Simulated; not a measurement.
Input file:

```yaml
crystal:
  periodic: [false, false, false]
  atoms:
    - {symbol: Br, position_ang: [0.000000, 0.000000, 0.000000]}
    - {symbol: Na, position_ang: [0.000000, 0.000000, 4.543000]}
basis:
  gaussian: {orbitals: def2-SVP}
magnetization: {spin_polarized: false}
hamiltonian: {xc: hf}
charge: 1
output: {forces: true, orbitals: {seedname: orbitals}}
```

```sh
$ dft run in.yaml --threads 1 --pin off --events-out ev --progress --plain --max-ram 2393MiB
```

Task: What does the program do with this input?

Result: Refused. The input was made wrong on purpose (unknown input key), so the run isn't a sound calculation of what was asked.
```
Error: YAML parse error: error: line 10 column 1: unknown field `charge`, expected one of crystal, accuracy, basis, kpoints, hamiltonian, magnetization, projection, total_charge, correlation, batch, efield, external_charges, scf, relax, neb, saddle, md, ramp, phonons, dielectric, real_time, elastic, magnetic_configurations, gw, evaluate, workflow, output, checkpoint, execution
  --> <input>:10:1
   |
 8 | magnetization: {spin_polarized: false}
 9 | hamiltonian: {xc: hf}
10 | charge: 1
   | ^ unknown field `charge`, expected one of crystal, accuracy, basis, kpoints, hamiltonian, magnetization, projection, total_charge, correlation, batch, efield, external_charges, scf, relax, neb, saddle, md, ramp, phonons, dielectric, real_time, elastic, magnetic_configurations, gw, evaluate, workflow, output, checkpoint, execution
11 | output: {forces: true, orbitals: {seedname: orbitals}}
   |
```

Timing: the calculation behind this (2 atoms in its input) lasted 0.03 s of wall time on one thread of Intel Xeon Platinum 8581C. The host was shared, so the time is rough. The program was a development build.
